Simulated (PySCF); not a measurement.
Gas-phase reaction: 2 (CH3)2SiF2 → CH3SiF3 + (CH3)3SiF

Energies from PySCF, thermal terms from the rigid-rotor harmonic-oscillator model, ideal gas at 1 bar. † marks an energy on the PBE0/def2-TZVP geometry and frequencies; other levels use their own. MP2 freezes the core. 6-31G* has spherical d functions here. All species are closed-shell singlets. B3LYP is the form with VWN-RPA correlation. MP2 isn't extrapolated to the basis-set limit.

```json
[
 {"level": "B3LYP/6-31G*", "ΔH°(298 K), kJ": "14"},
 {"level": "B3LYP/def2-TZVP†", "ΔH°(298 K), kJ": "(withheld)"},
 {"level": "HF/def2-TZVP†", "ΔH°(298 K), kJ": "(withheld)"},
 {"level": "M06-2X/def2-TZVP†", "ΔH°(298 K), kJ": "6"},
 {"level": "MP2/def2-SVP†", "ΔH°(298 K), kJ": "7"},
 {"level": "PBE/def2-SVP", "ΔH°(298 K), kJ": "13"},
 {"level": "PBE/def2-TZVP†", "ΔH°(298 K), kJ": "9"},
 {"level": "PBE0/def2-TZVP", "ΔH°(298 K), kJ": "8"},
 {"level": "r2SCAN/def2-TZVP†", "ΔH°(298 K), kJ": "(withheld)"},
 {"level": "ωB97M-V/def2-TZVP†", "ΔH°(298 K), kJ": "(withheld)"}
]
```

What belongs in the gaps?


- B3LYP/def2-TZVP†, ΔH°(298 K), kJ: 10
- HF/def2-TZVP†, ΔH°(298 K), kJ: 8
- r2SCAN/def2-TZVP†, ΔH°(298 K), kJ: 8
- ωB97M-V/def2-TZVP†, ΔH°(298 K), kJ: 8
